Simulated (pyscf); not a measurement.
[HC–N=CH₂] [singlet] + H₂ → H₂C=N–CH₃, a 1,3-addition that puts one H on each end carbon of the C–N–C chain (singlet surface; H–H broken, C–H, C–H formed). Optimised with ωB97X-D3(BJ)/def2-SVP in PySCF. Energies in kcal/mol from the separated reactants.

Small-basis levels: PySCF, no dispersion term, spherical d functions. AM1 to PM7: differences of heats of formation from MOPAC, which are fitted to 298 K values and so differ in kind from electronic energies by zero-point and thermal terms. GFN2-xTB: tblite. Cost: rough CPU time at the saddle relative to B3LYP/6-31G*, from one job on a shared machine.

| level | barrier | reaction energy | cost |
|---|---|---|---|
| HF/STO-3G | (withheld) | -102.5 | 0.05 |
| HF/6-31G* | 31.0 | -73.9 | 0.08 |
| BP86/6-31G* | 12.6 | -56.9 | 1 |
| B3LYP/3-21G | 14.4 | -59.9 | 0.7 |
| PBE/def2-SVP | (withheld) | -55.9 | 1 |
| GFN2-xTB | 3.8 | -62.9 | – |
| PM3 | 26.4 | -48.9 | – |
| ωB97M-D3(BJ)/def2-TZVP | (withheld) | -63.6 | – |

Problem. What belongs in the gaps?

Solution. 
- HF/STO-3G, barrier: 36.5
- PBE/def2-SVP, barrier: 11.1
- ωB97M-D3(BJ)/def2-TZVP, barrier: 15.7

Against the last row the barrier runs from -11.9 (GFN2-xTB) to +20.8 kcal/mol (HF/STO-3G). ωB97M-D3(BJ)/def2-TZVP has limits of its own. [HC–N=CH₂] [singlet] lies 57.8 kcal/mol over its isomer H₃C–C≡N (electronic energy, ωB97M-D3(BJ)/def2-TZVP). H₂C=N–CH₃ lies 9.1 kcal/mol over its isomer H₃C–CH=NH (electronic energy, ωB97M-D3(BJ)/def2-TZVP). Two saddles were located between these sides. This is the lower one (ωB97X-D3(BJ)/def2-SVP); in the other, both H atoms go to the same carbon. A still lower one isn't ruled out.
